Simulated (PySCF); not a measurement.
Job for PySCF: U-B3LYP/6-31G* on BH3 (SMILES B), a point of a bond scan (R = 2.379 Å).

```python
from pyscf import gto, scf, dft, mp
from pyscf.data.elements import chemcore

mol = gto.M(
    atom='''
    B     0.00000000    0.00000000    0.00000000
    H    -0.25452550    2.36516710   -0.00289016
    H    -0.96039555   -0.70151079   -0.01499152
    H     1.08765831   -0.48107276    0.01643660
    ''',
    basis='6-31g*',
    cart=True,
    charge=0, spin=0, verbose=3, max_memory=1800)
mf = dft.UKS(mol, xc='b3lyp')
mf.conv_tol = 1e-8
mf.max_cycle = 100
mf.init_guess_breaksym = True
mf.kernel()
if not mf.converged:
    mf = mf.newton().run(mf.mo_coeff, mf.mo_occ)
for _ in range(4):
    mo, _, stable, _ = mf.stability(return_status=True)
    if stable:
        break
    mf.kernel(mf.make_rdm1(mo, mf.mo_occ))
```

It printed:

```
converged SCF energy = -26.4688949127596  <S^2> = 1.9132251e-11  2S+1 = 1
<class 'pyscf.dft.uks.UKS'> wavefunction has an internal instability
converged SCF energy = -26.4706058573703  <S^2> = 0.25809479  2S+1 = 1.4256154
<class 'pyscf.dft.uks.UKS'> wavefunction is stable in the internal stability analysis
```

Self-consistency was reached. Its determinant has ⟨S²⟩ = 0.26, a mixture of spin states.

Cost: about 5 core-seconds (a rough figure).
